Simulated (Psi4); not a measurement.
# BF (SMILES [B]F): wB97X-D/cc-pVDZ (sweep point 1)

What is the vertical electron affinity of BF at wB97X-D/cc-pVDZ (sweep point 1)? 

The calculation is run with Psi4 1.11.

## (1) The molecule

BF: 2 atoms, total charge 0, spin state singlet. SMILES: `[B]F`. Geometry: relaxed at PBE0-D4/def2-TZVP.

Bond lengths: B1–F2 1.263 Å.

## (2) A single-point energy at wB97X-D/cc-pVDZ (sweep point 1)

File run.py:

```python
import psi4

psi4.set_memory('1600 MB')
psi4.set_num_threads(1)
psi4.set_output_file('output.dat', False)

mol = psi4.geometry("""
0 1
B      0.00000000     0.00000000    -0.01766894
F      0.00000000     0.00000000     2.36922523
units au
symmetry c1
""")

psi4.set_options(dict(basis='cc-pVDZ', puream=True, scf_type='pk', dft_radial_points=99, dft_spherical_points=590))

e_tot, wfn = psi4.energy("WB97X-D", return_wfn=True)
print('E =', round(e_tot, 9))
for k, v in sorted(psi4.core.scalar_variables().items()):
    print(f'{k:45s} {v:18.10f}')
```

Run with:

```bash
$ python run.py
```

output.dat (excerpt; [...] marks lines left out):

```text
[...]
  Running in c1 symmetry.
[...]
  Nuclear repulsion =   18.852951490513714
[...]
  Multiplicity = 1
[...]
  Nalpha       = 7
  Nbeta        = 7
[...]
    Number of basis functions: 28
[...]
   @RKS iter   1:  -124.60712972562176   -5.54229e-01   8.62511e-03 DIIS/ADIIS
[...]
   @RKS iter   7:  -124.62657652785991   -1.30427e-08   3.64702e-07 DIIS
[...]
    Orbital Energies [Eh]
    ---------------------
    Doubly Occupied:
       1A    -24.910041     2A     -6.969717     3A     -1.405110
       4A     -0.710167     5A     -0.616352     6A     -0.616352
       7A     -0.362322
[...]
  @RKS Final Energy:  -124.62657652785991
   => Energetics <=
    Nuclear Repulsion Energy =             18.8529514905137141
    One-Electron Energy =                -208.8349998303565940
    Two-Electron Energy =                  75.4946916347383876
    DFT Exchange-Correlation Energy =     -10.1392179039955579
    Empirical Dispersion Energy =          -0.0000019187598547
    VV10 Nonlocal Energy =                  0.0000000000000000
    Total Energy =                       -124.6265765278599105
[...]
 Multipole Moments:
 ------------------------------------------------------------------------------------
     Multipole            Electronic (a.u.)      Nuclear  (a.u.)        Total (a.u.)
 ------------------------------------------------------------------------------------
 L = 1.  Multiply by 2.5417464519 to convert [e a0] to [Debye]
 Dipole X            :          0.0000000            0.0000000            0.0000000
 Dipole Y            :         -0.0000000            0.0000000           -0.0000000
 Dipole Z            :          0.1068336            0.3254674            0.4323010
 Magnitude           :                                                    0.4323010
[...]
```

On the terminal:

```text
E = -124.626576528
CURRENT ENERGY                                   -124.6265765279
CURRENT REFERENCE ENERGY                         -124.6265765279
DD SOLVATION ENERGY                                 0.0000000000
DFT FUNCTIONAL TOTAL ENERGY                      -124.6265746091
DFT TOTAL ENERGY                                 -124.6265765279
DFT VV10 ENERGY                                     0.0000000000
DFT XC ENERGY                                     -10.1392179040
DISPERSION CORRECTION ENERGY                       -0.0000019188
GRID ELECTRONS ALPHA                                6.9999999493
GRID ELECTRONS BETA                                 6.9999999493
GRID ELECTRONS TOTAL                               13.9999998986
NUCLEAR REPULSION ENERGY                           18.8529514905
ONE-ELECTRON ENERGY                              -208.8349998304
PCM POLARIZATION ENERGY                             0.0000000000
PE ENERGY                                           0.0000000000
SCF ITERATION ENERGY                             -124.6265765279
SCF ITERATIONS                                      7.0000000000
SCF TOTAL ENERGY                                 -124.6265765279
TWO-ELECTRON ENERGY                                75.4946916347
WB97X-D DISPERSION CORRECTION ENERGY               -0.0000019188
XC GRID RADIAL POINTS                              99.0000000000
XC GRID SPHERICAL POINTS                          590.0000000000
XC GRID TOTAL POINTS                           112140.0000000000
```

Wall time 4.2 s (1 thread of Intel Xeon at 2.70GHz, shared host); peak memory 0.31 GiB.

## (3) The doublet anion at the same level

File calc.py:

```python
import psi4

psi4.set_memory(1600000000)
psi4.set_num_threads(1)
psi4.set_output_file('run.log', False)

molecule = psi4.geometry("""
-1 2
B      0.00000000     0.00000000    -0.01766894
F      0.00000000     0.00000000     2.36922523
units au
symmetry c1
""")

options = {'basis': 'cc-pVDZ', 'reference': 'uks', 'puream': True, 'scf_type': 'pk', 'dft_radial_points': 99, 'dft_spherical_points': 590, 'maxiter': 100}
psi4.set_options(options)

e = psi4.energy('wb97x-d')
print(f'wb97x-d energy: {e:.10f} Eh')
```

Run with:

```bash
$ python calc.py
```

run.log:

```text
[...]
  Running in c1 symmetry.
[...]
  Nuclear repulsion =   18.852951490513714
[...]
  Multiplicity = 2
[...]
  Nalpha       = 8
  Nbeta        = 7
[...]
    Number of basis functions: 28
[...]
   @UKS iter   1:  -124.48443179970529   -4.31531e-01   1.29573e-02 DIIS/ADIIS
[...]
   @UKS iter   8:  -124.55635971180212   -2.90294e-08   7.01052e-07 DIIS
[...]
   @S^2 Observed:                7.530685193E-01
[...]
    Orbital Energies [Eh]
    ---------------------
    Alpha Occupied:
       1A    -24.583114     2A     -6.607606     3A     -1.089216
       4A     -0.403398     5A     -0.316903     6A     -0.309780
       7A     -0.069487     8A      0.101547
    Alpha Virtual:
       9A      0.318711    10A      0.438699    11A      0.635923
      12A      0.653700    13A      0.711909    14A      0.888830
      15A      1.057014    16A      1.061352    17A      1.195507
      18A      1.201926    19A      1.308674    20A      1.580049
      21A      1.582415    22A      1.752138    23A      2.482413
      24A      3.886790    25A      3.886915    26A      4.066713
[...]
  @UKS Final Energy:  -124.55635971180212
   => Energetics <=
    Nuclear Repulsion Energy =             18.8529514905137141
    One-Electron Energy =                -213.2242029402799517
    Two-Electron Energy =                  80.1029990773932354
    DFT Exchange-Correlation Energy =     -10.2881054206692486
    Empirical Dispersion Energy =          -0.0000019187598547
    VV10 Nonlocal Energy =                  0.0000000000000000
    Total Energy =                       -124.5563597118021164
[...]
 Multipole Moments:
 ------------------------------------------------------------------------------------
     Multipole            Electronic (a.u.)      Nuclear  (a.u.)        Total (a.u.)
 ------------------------------------------------------------------------------------
 L = 1.  Multiply by 2.5417464519 to convert [e a0] to [Debye]
 Dipole X            :          0.0000000            0.0000000            0.0000000
 Dipole Y            :          0.0000000            0.0000000            0.0000000
 Dipole Z            :          1.5973938            0.3254674            1.9228612
 Magnitude           :                                                    1.9228612
[...]
```

Standard output:

```text
wb97x-d energy: -124.5563597118 Eh
```

It took 4.8 s on 1 thread of Intel Xeon at 2.70GHz, shared host; peak memory 0.31 GiB.

## (4) What came out

Level: wB97X-D/cc-pVDZ (sweep point 1).

| quantity | value |
| --- | --- |
| singlet BF: total energy | -124.62658 Eh |
| singlet BF: dipole moment | 1.10 D |
| singlet BF: HOMO energy | -9.86 eV |
| singlet BF: LUMO energy | 1.11 eV |
| singlet BF: HOMO–LUMO gap | 10.97 eV |
| singlet BF: dispersion energy | -0.01 kJ/mol |
| doublet anion: total energy | -124.55636 Eh |
| doublet anion: HOMO energy (highest over α and β) | 2.76 eV |
| doublet anion: LUMO energy (lowest over α and β) | 8.67 eV |
| doublet anion: dispersion energy | -0.01 kJ/mol |
| doublet anion: ⟨S²⟩ | 0.753 |
| vertical electron affinity (to the doublet anion) | -1.911 eV |

The anion lies 1.91 eV (184 kJ/mol) above the neutral: the electron isn't bound at this level, and such a value depends on the basis. Without diffuse functions anions come out too high. The HOMO (doublet anion) lies at positive energy, 2.76 eV; only total energies tell whether the electron is bound.
